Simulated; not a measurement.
Gas-phase enthalpy of formation at 298 K, by the atomisation route, of FC(Cl)(Cl)Cl (SMILES; CCl3F, trichloro(fluoro)methane). Each molecule is optimised on its own at B3LYP-D3(BJ)/def2-TZVP. Correlated levels leave the core frozen unless marked. UHF or UKS for open shells. Spin-orbit coupling is left out. No relativistic terms. CBS marks a two-point X^-3 extrapolation of the correlation energy; Hartree-Fock from the larger set (for Q and 5 zeta extrapolated as (X+1)exp(-9√X)). Thermal terms are rigid-rotor harmonic-oscillator values from B3LYP-D3(BJ) frequencies at 298.15 K and 1 atm. 1 Eh = 627.5095 kcal/mol.

| species | count | E, CCSD(T)/CBS(cc-pV(Q+d)Z,cc-pV(5+d)Z) (Eh) | E, PBE/def2-TZVPD (Eh) | measured ΔHf at 0 K (kcal/mol) | H(298) - H(0) of the element (kcal/mol) |
|---|---|---|---|---|---|
| FC(Cl)(Cl)Cl | 1 | -1517.13989 | -1517.94093 | - | - |
| C atom | 1 | -37.78969 | -37.79605 | 169.98 | 0.25 |
| Cl atom | 3 | -459.70650 | -459.95933 | 28.59 | 1.10 |
| F atom | 1 | -99.66950 | -99.67049 | 18.47 | 1.05 |

Molecule: zero-point energy 6.88, H(298) - H(0) 3.87 kcal/mol. The route leaves out scalar relativity and anharmonic zero-point terms, the atoms' spin-orbit terms, and in the frozen-core level the core correlation. Atomic data: G2/97 table in ASE.

Measured: -69.5 kcal/mol (Active Thermochemical Tables 1.112 (ions: stationary electron), as tabulated in the package chemicals).

Question: Work out De, D0 and ΔHf at 0 and 298 K at both levels, and their errors against the measured value.

Answer: 
The atoms' values sum to 274.22 (0 K) and 4.60 (thermal), in kcal/mol.
- CCSD(T)/CBS(cc-pV(Q+d)Z,cc-pV(5+d)Z): De = 352.16; D0 = 352.16 - 6.88 = 345.28; ΔHf(0 K) = 274.22 - 345.28 = -71.06; ΔHf(298 K) = -71.06 + 3.87 - 4.60 = -71.79; error -2.3.
- PBE/def2-TZVPD: De = 374.25; D0 = 374.25 - 6.88 = 367.37; ΔHf(0 K) = 274.22 - 367.37 = -93.15; ΔHf(298 K) = -93.15 + 3.87 - 4.60 = -93.88; error -24.4.
